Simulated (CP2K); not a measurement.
# C2H5O (ethoxy radical): GFN2-xTB

Aim: the vertical ionisation energy of C2H5O (ethoxy radical) at GFN2-xTB, from 2 runs. 

The results are computed with CP2K 2026.2.

9 further runs of the same task are left out: 8 that didn't finish, 1 set aside as unsound or not needed.

**1. Starting point**

C2H5O has 8 atoms, charge 0, and is taken as a doublet. SMILES: `CC[O]`. Geometry: relaxed at PBE0-D4/def2-TZVP.

Bond lengths: C1–C2 1.515 Å, C2–O3 1.356 Å, C1–H4 1.093 Å, C1–H5 1.092 Å, C1–H6 1.092 Å, C2–H7 1.108 Å, C2–H8 1.108 Å. Some angles: C1–C2–O3 115.9°, C1–C2–H7 111.7°, C1–C2–H8 111.7°, O3–C2–H7 107.2°, O3–C2–H8 107.0°, C2–C1–H4 110.8°, C2–C1–H5 110.5°, C2–C1–H6 110.5°, H7–C2–H8 102.4°, H4–C1–H5 108.4°.

**2. A single-point energy at GFN2-xTB**

Input file molecule.xyz:

```xyz
8

C     -0.448800     0.594100    -0.264500
C      0.392800    -0.560600     0.239800
O      1.676500    -0.263400     0.560000
H     -1.464700     0.263300    -0.495200
H     -0.010900     1.018500    -1.170000
H     -0.505800     1.382200     0.488700
H      0.422200    -1.394700    -0.489000
H     -0.061300    -1.039300     1.130100
```

Input file qs.inp:

```
&GLOBAL
  PROJECT_NAME qs
  RUN_TYPE ENERGY
  PRINT_LEVEL MEDIUM
&END GLOBAL

&FORCE_EVAL
  METHOD QUICKSTEP
  &DFT
    MULTIPLICITY 2
    UKS T
    &QS
      METHOD XTB
      EPS_DEFAULT 1.0E-10
      &XTB
        GFN_TYPE TBLITE
        &TBLITE
          METHOD GFN2
        &END TBLITE
        CHECK_ATOMIC_CHARGES F
      &END XTB
    &END QS
    &POISSON
      PERIODIC NONE
      POISSON_SOLVER ANALYTIC
    &END POISSON
    &SCF
      SCF_GUESS ATOMIC
      EPS_SCF 1.0E-07
      MAX_SCF 150
      ADDED_MOS 8
      &DIAGONALIZATION
        ALGORITHM STANDARD
      &END DIAGONALIZATION
      &MIXING
        METHOD DIRECT_P_MIXING
        ALPHA 0.4
      &END MIXING
      &SMEAR ON
        METHOD FERMI_DIRAC
        ELECTRONIC_TEMPERATURE [K] 300
        FIXED_MAGNETIC_MOMENT 1.0
      &END SMEAR
    &END SCF
    &PRINT
      &MOMENTS
        PERIODIC F
        REFERENCE COM
        MAX_MOMENT 1
      &END MOMENTS
      &MO ON
        ENERGIES T
        OCCUPATION_NUMBERS T
        NDIGITS 6
        &EACH
          QS_SCF 0
        &END EACH
        ADD_LAST NUMERIC
      &END MO
      &HIRSHFELD OFF
      &END HIRSHFELD
    &END PRINT
  &END DFT
  &SUBSYS
    &CELL
      ABC 13.1 12.8 12.3
      PERIODIC NONE
    &END CELL
    &TOPOLOGY
      COORD_FILE_NAME molecule.xyz
      COORD_FILE_FORMAT XYZ
      &CENTER_COORDINATES
      &END CENTER_COORDINATES
    &END TOPOLOGY
  &END SUBSYS
&END FORCE_EVAL
```

Started as:

```console
$ OMP_NUM_THREADS=1 cp2k.psmp qs.inp > qs.out
```

Output:

```text
CP2K| version string:                                       CP2K version 2026.2
[...]
 GLOBAL| Method name                                                        CP2K
[...]
 GLOBAL| Run type                                                         ENERGY
[...]
                             - Atoms:                                          8
[...]
                             - Spherical basis functions:                     17
[...]
 Number of electrons:                                                         10
[...]
  *** SCF run converged in    15 steps ***
[...]
  Fermi energy:                                                -0.16459483529516
[...]
 TB_DIPOLE| Moment [Debye]         -2.67638171      -0.56372690      -0.67551166
 TB_DIPOLE| Derivative [a.u.]       0.00000000       0.00000000       0.00000000
[...]
 ENERGY| Total FORCE_EVAL ( QS ) energy [hartree]            -10.800869359379609
[...]
```

Wall time 0.28 s (1 thread of Arm Neoverse V1, shared host).

**3. The singlet cation**

molecule.xyz is that of step 2.

Input file mol.inp:

```
&FORCE_EVAL
  METHOD QS
  &DFT
    CHARGE 1
    ! Quickstep
    &QS
      METHOD XTB
      EPS_DEFAULT 1.0E-10
      &XTB
        GFN_TYPE TBLITE
        &TBLITE
          METHOD GFN2
        &END TBLITE
        CHECK_ATOMIC_CHARGES F
      &END XTB
    &END QS
    ! cluster boundary conditions
    &POISSON
      PERIODIC NONE
      POISSON_SOLVER ANALYTIC
    &END POISSON
    &SCF
      SCF_GUESS ATOMIC
      EPS_SCF 1.0E-07
      MAX_SCF 150
      ADDED_MOS 8
      &DIAGONALIZATION
        ALGORITHM STANDARD
      &END DIAGONALIZATION
      &MIXING
        METHOD DIRECT_P_MIXING
        ALPHA 0.4
      &END MIXING
      &SMEAR ON
        METHOD FERMI_DIRAC
        ELECTRONIC_TEMPERATURE [K] 300
      &END SMEAR
    &END SCF
    &PRINT
      &MOMENTS
        PERIODIC F
        REFERENCE COM
        MAX_MOMENT 1
      &END MOMENTS
      &MO ON
        ENERGIES T
        OCCUPATION_NUMBERS T
        NDIGITS 6
        &EACH
          QS_SCF 0
        &END EACH
        ADD_LAST NUMERIC
      &END MO
      &HIRSHFELD OFF
      &END HIRSHFELD
    &END PRINT
  &END DFT
  ! atoms, cell and kinds
  &SUBSYS
    ! vacuum box
    &CELL
      ABC 13.1 12.8 12.3
      PERIODIC NONE
    &END CELL
    &TOPOLOGY
      COORD_FILE_NAME molecule.xyz
      COORD_FILE_FORMAT XYZ
      &CENTER_COORDINATES
      &END CENTER_COORDINATES
    &END TOPOLOGY
  &END SUBSYS
&END FORCE_EVAL

&GLOBAL
  PROJECT_NAME mol
  RUN_TYPE ENERGY
  PRINT_LEVEL MEDIUM
&END GLOBAL
```

Started as:

```console
$ OMP_NUM_THREADS=1 cp2k.psmp -i mol.inp -o mol.out
```

Output:

```text
CP2K| version string:                                       CP2K version 2026.2
[...]
 GLOBAL| Method name                                                        CP2K
[...]
 GLOBAL| Run type                                                         ENERGY
[...]
                             - Atoms:                                          8
[...]
                             - Spherical basis functions:                     17
[...]
 Number of electrons:                                                         18
[...]
  *** SCF run converged in    18 steps ***
[...]
  Fermi energy:                                                -0.67503319410039
[...]
 TB_DIPOLE| Moment [Debye]         -3.96525796      -1.25161430      -0.91086843
 TB_DIPOLE| Derivative [a.u.]       0.00000000       0.00000000       0.00000000
[...]
 ENERGY| Total FORCE_EVAL ( QS ) energy [hartree]            -10.257466405609970
[...]
```

Wall time 0.28 s (1 thread of Arm Neoverse V1, shared host).

**4. Outcome**

At GFN2-xTB:

| quantity | value |
| --- | --- |
| doublet C2H5O: total energy | -10.80087 Eh |
| doublet C2H5O: dipole moment (from atomic charges alone) | 2.82 D |
| doublet C2H5O: HOMO energy (highest over α and β) | -10.86 eV |
| doublet C2H5O: LUMO energy (lowest over α and β) | -10.53 eV |
| doublet C2H5O: dispersion energy | -6.03 kJ/mol |
| singlet cation: total energy | -10.25747 Eh |
| singlet cation: HOMO energy | -18.61 eV |
| singlet cation: LUMO energy | -18.13 eV |
| singlet cation: HOMO–LUMO gap | 0.47 eV |
| singlet cation: dispersion energy | -4.35 kJ/mol |
| vertical ionisation energy (to the singlet cation) | 14.787 eV |

**Reading.** Removing an electron at fixed nuclei costs 14.79 eV (1427 kJ/mol). Only the singlet of the ionised species was computed; a triplet could lie lower. xTB total energies overstate such differences by several eV unless an empirical shift is taken off; none is applied here. The dipole (doublet C2H5O) comes from point charges on the atoms alone, without atomic dipoles, so it is partial.
